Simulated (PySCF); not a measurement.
PySCF was given this input:
```python
from pyscf import gto, scf, dft

mol = gto.Mole()
mol.atom = '''
    C     0.000000   -0.000000    0.000000
    H    -0.028276    1.067041   -0.007283
    H     0.938235   -0.509006    0.007484
    H    -0.909960   -0.558035   -0.000202
'''
mol.basis = 'sto-3g'
mol.charge = 0
mol.spin = 1
mol.verbose = 4
mol.build()

mf = dft.ROKS(mol)
mf.xc = 'm062x'
mf.kernel()
mf.analyze()
```

Question: What does this run give for the nuclear repulsion energy?

Answer: 
The nuclear repulsion energy comes out as 9.7820 Eh.

It follows from the nuclear charges and positions alone, so the functional, the basis and the state on which the SCF converges don't change it.
